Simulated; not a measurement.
LuIO:
```
LuIO
1.0
    3.84823     0.00000     0.00000
    0.00000     3.84823     0.00000
    0.00000     0.00000     9.29177
Lu I O
2 2 2
Direct
  0.00000   0.50000   0.38576
  0.50000   0.00000   0.61424
  0.50000   0.00000   0.18250
  0.00000   0.50000   0.81750
  0.00000   0.00000   0.50000
  0.50000   0.50000   0.50000
```

Relaxed with r²SCAN+D4. Special points in fractions of this cell's reciprocal vectors: Γ (0.000, 0.000, 0.000); X (0.000, 0.500, 0.000); M (0.500, 0.500, 0.000); Z (0.000, 0.000, 0.500); R (0.000, 0.500, 0.500); A (0.500, 0.500, 0.500).

### Question
List the band energies nearest the valence-band maximum at these points for plane-wave PAW r²SCAN+D4 with spin–orbit coupling.

### Answer
In eV from the valence-band maximum; about four levels below and three above (degenerate sets whole), none deeper than 8.9 eV; points with the same levels are listed once.

```tsv
k	below	above
Γ	-0.23 -0.23 0.00 0.00	3.74 3.74 4.30 4.30
X	-0.13 -0.13 -0.13 -0.13	5.22 5.22 5.22 5.22
M	-1.15 -1.15 -1.15 -1.15	3.51 3.51 3.51 3.51
Z	-0.24 -0.24 -0.15 -0.15	3.94 3.94 4.32 4.32
R	-0.12 -0.12 -0.12 -0.12	5.13 5.13 5.13 5.13
A	-1.13 -1.13 -1.13 -1.13	3.56 3.56 3.56 3.56
```

Space group P4/nmm. A phase with this formula and space group has been measured at room temperature (as given in COD 2216822: Acta Crystallographica Section E 63, i193 (2007)). The cell was relaxed with r²SCAN+D4 under the symmetry of its start; its stability against distortions is not shown here.

Potentials: the later of the program's two PAW sets.
